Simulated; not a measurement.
Nudged elastic band run: C$_{2}$H$_{3}$NO$_{2}$

Input:

```yaml
crystal:
  periodic: [false, false, false]
  atoms:
    - { symbol: "N", position_ang: [-1.3539, -0.177, 1.4614] }
    - { symbol: C, position_ang: [-0.5924, -0.0381, 0.6101] }
    - { symbol: C, position_ang: [0.2735, 0.0296, -0.3421] }
    - { symbol: O, position_ang: [1.022, 1.2169, -0.568] }
    - { symbol: O, position_ang: [0.6112, -1.0802, -1.0969] }
    - { symbol: H, position_ang: [-1.5328, 0.7798, 1.9342] }
    - { symbol: H, position_ang: [1.5798, 0.9966, -1.2937] }
    - { symbol: H, position_ang: [0.0847, -1.7848, -0.7608] }
basis:
  gaussian: { orbitals: def2-SVPD }
hamiltonian:
  xc: pbe0
neb:
  order_check: false
  images: 7
  f_tol: 0.05
  max_iterations: 60
  final_atoms:
    - { symbol: "N", position_ang: [-1.3539, -0.177, 1.4614] }
    - { symbol: C, position_ang: [-0.5924, -0.0381, 0.6101] }
    - { symbol: C, position_ang: [0.2735, 0.0296, -0.3421] }
    - { symbol: O, position_ang: [1.022, 1.2169, -0.568] }
    - { symbol: O, position_ang: [0.6112, -1.0802, -1.0969] }
    - { symbol: H, position_ang: [-1.5328, 0.7798, 1.9342] }
    - { symbol: H, position_ang: [-0.40869, 0.54307, -1.01964] }
    - { symbol: H, position_ang: [0.0847, -1.7848, -0.7608] }
  initial_path:
    images:
      - { positions_ang: [[-1.3539, -0.177, 1.4614], [-0.5924, -0.0381, 0.6101], [0.2735, 0.0296, -0.3421], [1.022, 1.2169, -0.568], [0.6112, -1.0802, -1.0969], [-1.5328, 0.7798, 1.9342], [1.5798, 0.9966, -1.2937], [0.0847, -1.7848, -0.7608]] }
      - { positions_ang: [[-1.36521345, -0.16059258, 1.42518595], [-0.57408227, -0.02631757, 0.60386069], [0.32244104, 0.03603356, -0.31674536], [1.10903209, 1.20144042, -0.48685993], [0.65305392, -1.06350579, -1.08861824], [-1.53244402, 0.78795599, 1.91674688], [1.38185131, 0.92499103, -1.32054166], [0.09746138, -1.75720506, -0.78882833]] }
      - { positions_ang: [[-1.37652691, -0.14418515, 1.3889719], [-0.55576455, -0.01453515, 0.59762138], [0.37138208, 0.04246713, -0.29139072], [1.19606419, 1.18598083, -0.40571986], [0.69490784, -1.04681157, -1.08033647], [-1.53208804, 0.79611198, 1.89929375], [1.18390263, 0.85338206, -1.34738331], [0.11022276, -1.72961013, -0.81685667]] }
      - { positions_ang: [[-1.38784036, -0.12777773, 1.35275785], [-0.53744682, -0.00275272, 0.59138207], [0.42032311, 0.04890069, -0.26603608], [1.28309628, 1.17052125, -0.32457979], [0.73676177, -1.03011736, -1.07205471], [-1.53173206, 0.80426797, 1.88184063], [0.98595394, 0.78177308, -1.37422497], [0.12298414, -1.70201519, -0.844885]] }
      - { positions_ang: [[-1.39915382, -0.1113703, 1.3165438], [-0.51912909, 0.00902971, 0.58514277], [0.46926415, 0.05533425, -0.24068145], [1.37012838, 1.15506167, -0.24343972], [0.77861569, -1.01342315, -1.06377294], [-1.53137608, 0.81242396, 1.8643875], [0.78800526, 0.71016411, -1.40106662], [0.13574552, -1.67442025, -0.87291334]] }
      - { positions_ang: [[-1.38784036, -0.12777773, 1.35275785], [-0.53744682, -0.00275272, 0.59138207], [0.42032311, 0.04890069, -0.26603608], [1.28309628, 1.17052125, -0.32457979], [0.73676177, -1.03011736, -1.07205471], [-1.53173206, 0.80426797, 1.88184063], [0.48883144, 0.66839058, -1.30570997], [0.12298414, -1.70201519, -0.844885]] }
      - { positions_ang: [[-1.37652691, -0.14418515, 1.3889719], [-0.55576455, -0.01453515, 0.59762138], [0.37138208, 0.04246713, -0.29139072], [1.19606419, 1.18598083, -0.40571986], [0.69490784, -1.04681157, -1.08033647], [-1.53208804, 0.79611198, 1.89929375], [0.18965763, 0.62661706, -1.21035331], [0.11022276, -1.72961013, -0.81685667]] }
      - { positions_ang: [[-1.36521345, -0.16059258, 1.42518595], [-0.57408227, -0.02631757, 0.60386069], [0.32244104, 0.03603356, -0.31674536], [1.10903209, 1.20144042, -0.48685993], [0.65305392, -1.06350579, -1.08861824], [-1.53244402, 0.78795599, 1.91674688], [-0.10951619, 0.58484353, -1.11499666], [0.09746138, -1.75720506, -0.78882833]] }
      - { positions_ang: [[-1.3539, -0.177, 1.4614], [-0.5924, -0.0381, 0.6101], [0.2735, 0.0296, -0.3421], [1.022, 1.2169, -0.568], [0.6112, -1.0802, -1.0969], [-1.5328, 0.7798, 1.9342], [-0.40869, 0.54307, -1.01964], [0.0847, -1.7848, -0.7608]] }
```

Launched with:

```bash
$ dft run input.yaml --threads 2 --pin off --max-ram 3072MiB --backend cpu --events-out ev --progress --plain --runs-dir out
```

Output, in part (warnings, iteration lines):

```
WARN: NEB end point (image 0): max|allowed force component| = 8.273e0 eV/Å (the criterion of neb.relax_end_points is 1.000e-2). That is over neb.f_tol: it is no minimum, so the barrier can be far off. Relax it first
WARN: NEB end point (image 8): max|allowed force component| = 7.257e0 eV/Å (the criterion of neb.relax_end_points is 1.000e-2). That is over neb.f_tol: it is no minimum, so the barrier can be far off. Relax it first
NEB iter   1: max|band force component| = 8.032e0 eV/Å  barrier→ = 2.8627 eV  barrier← = 0.8407 eV  Δτ_max = 0.1992 Å  (364 SCF iters)
NEB iter   2: max|band force component| = 3.874e0 eV/Å  barrier→ = 2.0220 eV  barrier← = 0.0000 eV  Δτ_max = 0.2000 Å  (324 SCF iters)
NEB iter   3: max|band force component| = 3.997e0 eV/Å  barrier→ = 2.0220 eV  barrier← = 0.0000 eV  Δτ_max = 0.1008 Å  (281 SCF iters)
NEB iter   4: max|band force component| = 3.993e0 eV/Å  barrier→ = 2.0220 eV  barrier← = 0.0000 eV  Δτ_max = 0.0514 Å  (286 SCF iters)
NEB iter   5: max|band force component| = 2.604e0 eV/Å  barrier→ = 2.0220 eV  barrier← = 0.0000 eV  Δτ_max = 0.0510 Å  (239 SCF iters)
NEB iter   6: max|band force component| = 2.056e0 eV/Å  barrier→ = 2.0220 eV  barrier← = 0.0000 eV  Δτ_max = 0.1003 Å  (251 SCF iters)
NEB iter   7: max|band force component| = 1.048e0 eV/Å  barrier→ = 2.0220 eV  barrier← = 0.0000 eV  Δτ_max = 0.1928 Å  (258 SCF iters)
NEB iter   8: max|band force component| = 2.445e0 eV/Å  barrier→ = 2.0220 eV  barrier← = 0.0000 eV  Δτ_max = 0.0984 Å  (270 SCF iters)
NEB iter   9: max|band force component| = 2.207e0 eV/Å  barrier→ = 0.2398 eV  barrier← = -1.7821 eV  CI = image 5  Δτ_max = 0.1654 Å  (245 SCF iters)
NEB iter  10: max|band force component| = 9.396e-1 eV/Å  barrier→ = 0.4416 eV  barrier← = -1.5804 eV  CI = image 5  Δτ_max = 0.1959 Å  (247 SCF iters)
NEB iter  11: max|band force component| = 2.572e0 eV/Å  barrier→ = 0.3818 eV  barrier← = -1.6402 eV  CI = image 5  Δτ_max = 0.0998 Å  (252 SCF iters)
NEB iter  12: max|band force component| = 5.624e-1 eV/Å  barrier→ = 0.3298 eV  barrier← = -1.6922 eV  CI = image 5  Δτ_max = 0.1965 Å  (256 SCF iters)
NEB iter  13: max|band force component| = 3.152e0 eV/Å  barrier→ = 0.3113 eV  barrier← = -1.7107 eV  CI = image 5  Δτ_max = 0.1028 Å  (253 SCF iters)
NEB iter  14: max|band force component| = 7.000e-1 eV/Å  barrier→ = 0.2978 eV  barrier← = -1.7241 eV  CI = image 5  Δτ_max = 0.1996 Å  (247 SCF iters)
NEB iter  15: max|band force component| = 6.883e-1 eV/Å  barrier→ = 0.2914 eV  barrier← = -1.7306 eV  CI = image 5  Δτ_max = 0.1000 Å  (244 SCF iters)
NEB iter  16: max|band force component| = 1.506e0 eV/Å  barrier→ = 0.2886 eV  barrier← = -1.7333 eV  CI = image 5  Δτ_max = 0.0496 Å  (250 SCF iters)
NEB iter  17: max|band force component| = 4.298e-1 eV/Å  barrier→ = 0.2855 eV  barrier← = -1.7365 eV  CI = image 5  Δτ_max = 0.1007 Å  (224 SCF iters)
NEB iter  18: max|band force component| = 7.883e-1 eV/Å  barrier→ = 0.2806 eV  barrier← = -1.7414 eV  CI = image 5  Δτ_max = 0.0501 Å  (250 SCF iters)
NEB iter  19: max|band force component| = 3.146e-1 eV/Å  barrier→ = 0.2744 eV  barrier← = -1.7475 eV  CI = image 5  Δτ_max = 0.0425 Å  (236 SCF iters)
NEB iter  20: max|band force component| = 3.587e-1 eV/Å  barrier→ = 0.2659 eV  barrier← = -1.7561 eV  CI = image 5  Δτ_max = 0.0467 Å  (239 SCF iters)
NEB iter  21: max|band force component| = 3.637e-1 eV/Å  barrier→ = 0.2503 eV  barrier← = -1.7717 eV  CI = image 5  Δτ_max = 0.0638 Å  (238 SCF iters)
NEB iter  22: max|band force component| = 8.297e-1 eV/Å  barrier→ = 0.2009 eV  barrier← = -1.8211 eV  CI = image 5  Δτ_max = 0.0320 Å  (237 SCF iters)
NEB iter  23: max|band force component| = 1.315e0 eV/Å  barrier→ = 0.1740 eV  barrier← = -1.8480 eV  CI = image 5  Δτ_max = 0.0320 Å  (233 SCF iters)
NEB iter  24: max|band force component| = 1.661e0 eV/Å  barrier→ = 0.1182 eV  barrier← = -1.9038 eV  CI = image 5  Δτ_max = 0.0643 Å  (234 SCF iters)
NEB iter  25: max|band force component| = 2.445e0 eV/Å  barrier→ = -0.0248 eV  barrier← = -2.0468 eV  CI = image 5  Δτ_max = 0.1287 Å  (246 SCF iters)
NEB iter  26: max|band force component| = 3.493e0 eV/Å  barrier→ = -0.3213 eV  barrier← = -2.3432 eV  CI = image 5  Δτ_max = 0.1251 Å  (246 SCF iters)
NEB iter  27: max|band force component| = 5.429e0 eV/Å  barrier→ = -0.2807 eV  barrier← = -2.3027 eV  CI = image 5  Δτ_max = 0.1256 Å  (252 SCF iters)
NEB iter  28: max|band force component| = 4.462e0 eV/Å  barrier→ = -0.7896 eV  barrier← = -2.8116 eV  CI = image 5  Δτ_max = 0.2000 Å  (250 SCF iters)
NEB iter  29: max|band force component| = 8.524e0 eV/Å  barrier→ = -0.1118 eV  barrier← = -2.1338 eV  CI = image 5  Δτ_max = 0.0995 Å  (251 SCF iters)
NEB iter  30: max|band force component| = 9.916e0 eV/Å  barrier→ = 0.1061 eV  barrier← = -1.9159 eV  CI = image 5  Δτ_max = 0.1969 Å  (247 SCF iters)
NEB iter  31: max|band force component| = 8.722e0 eV/Å  barrier→ = -0.3564 eV  barrier← = -2.3784 eV  CI = image 5  Δτ_max = 0.1996 Å  (257 SCF iters)
NEB iter  32: max|band force component| = 7.684e0 eV/Å  barrier→ = -0.9486 eV  barrier← = -2.9706 eV  CI = image 5  Δτ_max = 0.1966 Å  (263 SCF iters)
NEB iter  33: max|band force component| = 5.407e0 eV/Å  barrier→ = -1.6433 eV  barrier← = -3.6652 eV  CI = image 6  Δτ_max = 0.2000 Å  (267 SCF iters)
NEB iter  34: max|band force component| = 4.739e0 eV/Å  barrier→ = -0.1575 eV  barrier← = -2.1795 eV  CI = image 6  Δτ_max = 0.1012 Å  (264 SCF iters)
NEB iter  35: max|band force component| = 4.394e0 eV/Å  barrier→ = 0.1190 eV  barrier← = -1.9029 eV  CI = image 6  Δτ_max = 0.2000 Å  (257 SCF iters)
NEB iter  36: max|band force component| = 3.746e0 eV/Å  barrier→ = 0.4074 eV  barrier← = -1.6146 eV  CI = image 6  Δτ_max = 0.2000 Å  (268 SCF iters)
NEB iter  37: max|band force component| = 3.055e0 eV/Å  barrier→ = 0.2830 eV  barrier← = -1.7390 eV  CI = image 6  Δτ_max = 0.2000 Å  (264 SCF iters)
NEB iter  38: max|band force component| = 2.122e0 eV/Å  barrier→ = 0.1439 eV  barrier← = -1.8781 eV  CI = image 6  Δτ_max = 0.2000 Å  (264 SCF iters)
NEB iter  39: max|band force component| = 1.901e0 eV/Å  barrier→ = 0.2762 eV  barrier← = -1.7457 eV  CI = image 6  Δτ_max = 0.1996 Å  (263 SCF iters)
NEB iter  40: max|band force component| = 2.043e0 eV/Å  barrier→ = 0.5980 eV  barrier← = -1.4240 eV  CI = image 6  Δτ_max = 0.1013 Å  (259 SCF iters)
NEB iter  41: max|band force component| = 1.389e0 eV/Å  barrier→ = 0.6199 eV  barrier← = -1.4021 eV  CI = image 6  Δτ_max = 0.0998 Å  (255 SCF iters)
NEB iter  42: max|band force component| = 1.474e0 eV/Å  barrier→ = 0.8586 eV  barrier← = -1.1633 eV  CI = image 6  Δτ_max = 0.0500 Å  (249 SCF iters)
NEB iter  43: max|band force component| = 1.497e0 eV/Å  barrier→ = 0.7766 eV  barrier← = -1.2453 eV  CI = image 6  Δτ_max = 0.0500 Å  (242 SCF iters)
NEB iter  44: max|band force component| = 1.394e0 eV/Å  barrier→ = 0.6880 eV  barrier← = -1.3340 eV  CI = image 6  Δτ_max = 0.0995 Å  (238 SCF iters)
NEB iter  45: max|band force component| = 1.236e0 eV/Å  barrier→ = 0.5420 eV  barrier← = -1.4800 eV  CI = image 6  Δτ_max = 0.2000 Å  (255 SCF iters)
NEB iter  46: max|band force component| = 1.067e0 eV/Å  barrier→ = 0.4168 eV  barrier← = -1.6051 eV  CI = image 6  Δτ_max = 0.1244 Å  (251 SCF iters)
NEB iter  47: max|band force component| = 6.382e-1 eV/Å  barrier→ = 0.3831 eV  barrier← = -1.6389 eV  CI = image 6  Δτ_max = 0.2000 Å  (242 SCF iters)
NEB iter  48: max|band force component| = 1.477e0 eV/Å  barrier→ = 0.3587 eV  barrier← = -1.6633 eV  CI = image 6  Δτ_max = 0.0979 Å  (244 SCF iters)
NEB iter  49: max|band force component| = 5.638e-1 eV/Å  barrier→ = 0.3318 eV  barrier← = -1.6902 eV  CI = image 6  Δτ_max = 0.1618 Å  (246 SCF iters)
NEB iter  50: max|band force component| = 8.606e-1 eV/Å  barrier→ = 0.3090 eV  barrier← = -1.7130 eV  CI = image 6  Δτ_max = 0.0820 Å  (244 SCF iters)
NEB iter  51: max|band force component| = 3.218e-1 eV/Å  barrier→ = 0.2964 eV  barrier← = -1.7256 eV  CI = image 6  Δτ_max = 0.1628 Å  (240 SCF iters)
NEB iter  52: max|band force component| = 1.957e0 eV/Å  barrier→ = 0.2899 eV  barrier← = -1.7320 eV  CI = image 6  Δτ_max = 0.0820 Å  (239 SCF iters)
NEB iter  53: max|band force component| = 2.827e-1 eV/Å  barrier→ = 0.2865 eV  barrier← = -1.7355 eV  CI = image 6  Δτ_max = 0.0415 Å  (240 SCF iters)
NEB iter  54: max|band force component| = 2.215e-1 eV/Å  barrier→ = 0.2837 eV  barrier← = -1.7382 eV  CI = image 6  Δτ_max = 0.0737 Å  (241 SCF iters)
NEB iter  55: max|band force component| = 7.967e-1 eV/Å  barrier→ = 0.2788 eV  barrier← = -1.7431 eV  CI = image 6  Δτ_max = 0.0366 Å  (247 SCF iters)
NEB iter  56: max|band force component| = 3.584e-1 eV/Å  barrier→ = 0.2721 eV  barrier← = -1.7499 eV  CI = image 6  Δτ_max = 0.0366 Å  (240 SCF iters)
NEB iter  57: max|band force component| = 3.173e-1 eV/Å  barrier→ = 0.2597 eV  barrier← = -1.7623 eV  CI = image 6  Δτ_max = 0.0366 Å  (237 SCF iters)
NEB iter  58: max|band force component| = 5.041e-1 eV/Å  barrier→ = 0.2387 eV  barrier← = -1.7833 eV  CI = image 6  Δτ_max = 0.0367 Å  (238 SCF iters)
NEB iter  59: max|band force component| = 7.032e-1 eV/Å  barrier→ = 0.2291 eV  barrier← = -1.7929 eV  CI = image 6  Δτ_max = 0.0369 Å  (236 SCF iters)
NEB iter  60: max|band force component| = 9.303e-1 eV/Å  barrier→ = 0.1874 eV  barrier← = -1.8346 eV  CI = image 6  Δτ_max = 0.0369 Å  (236 SCF iters)
Error: NEB band did not converge after 60 iterations: max|band force component| = 9.30e-1 eV/Å (threshold 5.0e-2); raise `neb.max_iterations` in a new run, which can start from the last band evaluated (`neb.initial_path`, with `crystal.atoms` and `neb.final_atoms` set to its first and last images), …
```

It did not converge within its limit. The band didn't meet its force threshold, so its energies are provisional: the largest band force was still 0.93 eV/Å, and over the last iterations the top stayed at 2.02 eV. Neighbouring images lie up to 2.5 Å apart, so the band is torn or far too coarse. The end points aren't both relaxed to the band's threshold either. Inner images lie below an end point, which means an intermediate or an end that isn't the lowest structure nearby. The orbitals stay closed-shell, which can raise the energy where a bond breaks towards radicals; this wasn't checked here.

Final band (atoms are numbered from 1 in the order of the input):

| image | path coordinate (Å) | energy (eV) | O4–H7 (Å) | C3–H7 (Å) |
| --- | --- | --- | --- | --- |
| 0 | 0.00 | 0.00 | 0.94 | 1.88 |
| 1 | 0.60 | -2.17 | 0.96 | 1.90 |
| 2 | 1.19 | -2.44 | 0.97 | 1.90 |
| 3 | 1.79 | -2.44 | 0.96 | 1.92 |
| 4 | 2.38 | -2.38 | 0.96 | 1.91 |
| 5 | 2.96 | -1.90 | 0.97 | 1.68 |
| 6 | 3.54 | 0.19 | 1.38 | 1.30 |
| 7 | 6.05 | -2.97 | 2.03 | 1.11 |
| 8 | 8.56 | 2.02 | 1.64 | 1.09 |

The run took 16 min on 2 threads of Arm Neoverse V1, with other jobs on the host, peak memory 0.31 GiB.
